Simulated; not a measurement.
Rock-salt SrS, treated with BLYP (plane waves, PAW).

Settings: plane-wave cutoff 520 eV, 10×10×10 k mesh, Fermi–Dirac smearing 0.01 eV, scalar-relativistic PAW data made under PBE.

Response to compression and expansion:

```json
[
 {"V (Å³/atom)": "27.244", "P (GPa)": "3.16", "direct gap at Γ (eV)": "3.839", "smallest gap on the k mesh (eV)": "2.591"},
 {"V (Å³/atom)": "27.824", "P (GPa)": "1.99", "direct gap at Γ (eV)": "3.722", "smallest gap on the k mesh (eV)": "2.629"},
 {"V (Å³/atom)": "28.403", "P (GPa)": "0.94", "direct gap at Γ (eV)": "3.609", "smallest gap on the k mesh (eV)": "2.664"},
 {"V (Å³/atom)": "28.983", "P (GPa)": "-0.01", "direct gap at Γ (eV)": "3.502", "smallest gap on the k mesh (eV)": "2.695"},
 {"V (Å³/atom)": "29.563", "P (GPa)": "-0.86", "direct gap at Γ (eV)": "3.398", "smallest gap on the k mesh (eV)": "2.724"},
 {"V (Å³/atom)": "30.142", "P (GPa)": "-1.63", "direct gap at Γ (eV)": "3.299", "smallest gap on the k mesh (eV)": "2.750"},
 {"V (Å³/atom)": "30.722", "P (GPa)": "-2.31", "direct gap at Γ (eV)": "3.204", "smallest gap on the k mesh (eV)": "2.774"}
]
```

The fundamental gap (2.70 eV at the equilibrium volume, with added k points) lies elsewhere than Γ–Γ.

Spin–orbit coupling is not included.

The program is an electronic-structure code.
